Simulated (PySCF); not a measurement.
`C=C(OC)[SH]=O`, C3H6O2S

Geometry:
```tsv
atom	x (Å)	y (Å)	z (Å)
C1	0.276	-0.095	-1.084
C2	0.350	0.333	0.162
O3	-0.445	0.103	1.231
C4	-1.591	-0.697	1.015
S5	1.686	1.507	0.644
O6	2.608	1.550	-0.488
H7	-0.476	-0.766	-1.456
H8	1.034	0.235	-1.773
H9	-2.108	-0.741	1.971
H10	-2.243	-0.248	0.260
H11	-1.312	-1.706	0.699
H12	2.225	0.526	1.515
```

The calculation used TDDFT BHandHLYP/aug-cc-pVDZ excited states, vertical, gas phase in PySCF 2.14.0. Geometry: GFN2-xTB.

Q: How strongly do the lowest singlets absorb one photon, and two photons of half the energy?

A: δ for parallel linear polarisation; σ at the peak of a Lorentzian of half width 0.1 eV, single beam; Ω is circular over linear.
| state | E (eV) | f | photon λ (nm) | δ (au) | σ (GM) | Ω | main |
| --- | --- | --- | --- | --- | --- | --- | --- |
| S1 | 5.76 | 0.031 | 430 | 33.5 | 0.41 | 1.43 | HOMO→LUMO 0.42, HOMO→LUMO+1 0.16 |
| S2 | 6.12 | 0.038 | 405 | 3.88 | 0.05 | 1.09 | HOMO→LUMO+4 0.25, HOMO→LUMO+2 0.18 |
| S3 | 6.31 | 0.028 | 393 | 61 | 0.89 | 1.44 | HOMO−1→LUMO 0.47, HOMO→LUMO 0.32 |
| S4 | 6.66 | 0.053 | 373 | 47 | 0.76 | 1.43 | HOMO→LUMO+1 0.29, HOMO−1→LUMO+1 0.20 |
| S5 | 6.85 | 0.074 | 362 | 23.8 | 0.41 | 0.22 | HOMO→LUMO+3 0.16, HOMO→LUMO+5 0.13 |

Among these, the strongest one-photon state is S5, the strongest two-photon state S3, with a dipole change of 3.4 D (relaxed, norm of the difference vector).

Timing: the PySCF run behind this (12 atoms in its input) needed 28 s on one thread of Arm Neoverse V1. The host was shared with other jobs.
